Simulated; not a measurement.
The input, for the program:

```yaml
crystal:
  periodic: [false, false, false]
  atoms:
    - {symbol: Al, position_ang: [0.000000, 0.000000, 0.000000]}
    - {symbol: S, position_ang: [0.000000, 0.000000, 3.112000]}
basis:
  gaussian: {orbitals: def2-SVPD}
magnetization: {spin_polarized: false, initial_magnetization: 3}
correlation: {method: sc_nevpt2, electrons: valence, active_space: {window: {electrons: 5, orbitals: 6}, states: [{multiplicity: 4, weights: [0.5, 0.5, 1]}]}}
accuracy: high
```

```sh
$ dft run in.yaml --threads 1 --pin off --events-out ev --progress --plain --max-ram 2393MiB
```

Output:

```
812 factors; integrals over basis functions are off by at most 3.9e-9 eV
mean field evaluation 1: about -17391.4297 eV, gradient 5.2e0 eV
mean field evaluation 2: about -17391.4515 eV, gradient 5.2e0 eV
mean field evaluation 4: about -17392.0732 eV, gradient 1.0e0 eV
mean field evaluation 8: about -17392.1245 eV, gradient 2.2e-1 eV
mean field evaluation 16: about -17392.1256 eV, gradient 1.7e-8 eV
mean field evaluation 32: about -17392.1910 eV, gradient 2.9e-4 eV
mean field evaluation 64: about -17390.3349 eV, gradient 8.6e0 eV
mean field evaluation 96: about -17392.1256 eV, gradient 3.5e-2 eV
mean field evaluation 128: about -17391.6228 eV, gradient 3.6e-1 eV
mean field evaluation 160: about -17388.0734 eV, gradient 1.1e1 eV
mean field evaluation 192: about -17392.1934 eV, gradient 4.5e-2 eV
mean field evaluation 224: about -17390.9283 eV, gradient 4.6e0 eV
mean field evaluation 256: about -17390.8928 eV, gradient 5.7e0 eV
mean field evaluation 288: about -17391.4550 eV, gradient 5.2e0 eV
mean field -17392.19343707 eV, -639.1513199602 hartree, gradient 1.1e-8 eV, S^2 3.750000; 18 other end points of the search recorded, 0 dependent functions left out
reference -17392.19343707 eV, -639.1513199602 hartree; 16, 13 occupied and 35, 38 virtual orbitals, 812 factors
state -17392.68204990 eV, -639.1692761504 hartree
state -17392.63101726 eV, -639.1674007356 hartree
state -17392.10341889 eV, -639.1480118530 hartree
state -17392.68204990 eV, -639.1692761504 hartree; corrected -17396.15736214 eV, -639.2969915196 hartree
state -17392.63101726 eV, -639.1674007356 hartree; corrected -17396.10821740 eV, -639.2951854839 hartree
state -17392.10341889 eV, -639.1480118530 hartree; corrected -17395.51106624 eV, -639.2732405834 hartree
Total energy: -17395.82192800 eV, -639.2846645425 hartree
```

The total printed last is the weighted mean of the 3 states, 0.335 eV above the lowest of them, and is no single state's energy.

Ran on 1 thread of INTEL XEON PLATINUM 8581C, shared host: 11 s wall, 0.19 GiB peak host memory.

Hardware used: one thread of Intel Xeon Platinum 8581C. The machine was shared, and the program was a development build.
